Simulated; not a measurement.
in.yaml

```yaml
crystal:
  periodic: [false, false, false]
  atoms:
    - {symbol: N, position_ang: [-0.132031, 0.005980, 0.675197]}
    - {symbol: C, position_ang: [0.116328, -0.010162, -0.677868]}
    - {symbol: H, position_ang: [0.758687, 0.049148, 1.204459]}
    - {symbol: H, position_ang: [-0.133860, 0.913188, -1.229109]}
    - {symbol: H, position_ang: [-0.176245, -0.924342, -1.280598]}
basis:
  gaussian: {orbitals: STO-3G}
magnetization: {spin_polarized: false, initial_magnetization: 2}
hamiltonian: {xc: {name: r2SCAN}}
correlation: {method: mp4, electrons: all}
accuracy: high
output: {forces: true}
```

```sh
$ dft run in.yaml --threads 1 --pin off --events-out ev --progress --plain --max-ram 2393MiB
```

(1) One thing in this input was set wrong on purpose, beside settings that are merely unusual. What is the gravest fault, and what does the program do?

Results:

(1) A method name that the input doesn't accept. How the run ends: refused.
```
Error: YAML parse error: error: line 13 column 23: unknown variant `mp4`, expected one of mp2, rpa, ccsd, ccsd_t, bccd, bccd_t, ccsdt, ccsdt_q, ccsdt_q_b, ccsdtq, fci, sc_nevpt2, fic_nevpt4_sd, fic_mrcisd_q, fic_mrcisd_q_relaxed
  --> <input>:13:23
   |
11 | magnetization: {spin_polarized: false, initial_magnetization: 2}
12 | hamiltonian: {xc: {name: r2SCAN}}
13 | correlation: {method: mp4, electrons: all}
   |                       ^ unknown variant `mp4`, expected one of mp2, rpa, ccsd, ccsd_t, bccd, bccd_t, ccsdt, ccsdt_q, ccsdt_q_b, ccsdtq, fci, sc_nevpt2, fic_nevpt4_sd, fic_mrcisd_q, fic_mrcisd_q_relaxed
14 | accuracy: high
15 | output: {forces: true}
   |
```

Run time: the CCSD(T)/STO-3G run behind this (5 atoms in its input) lasted 0.03 s of wall time on one thread of Arm Neoverse V2. The host was shared with other jobs. The program was a development build.
